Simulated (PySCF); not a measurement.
One ligand changed at a time: Mo(CO)5L. All species are isolated molecules in the gas phase. One relaxed conformer stands for each flexible species; it need not be the lowest. Multiplicities are imposed; where one is given, others were not computed. Strings in code marks are SMILES.

Method: TPSSh-D3(BJ)/def2-TZVP // BP86-D3(BJ)/def2-SVP (PySCF). 

A: L = N2 ([Mo(CO)5(N2)])
B: L = CNH ([Mo(CO)5(CNH)])
C: L = H2S ([Mo(CO)5(H2S)])

Task: Pick the species with the highest LUMO.

Result: B (-2.09 eV); next is C (-2.55 eV).
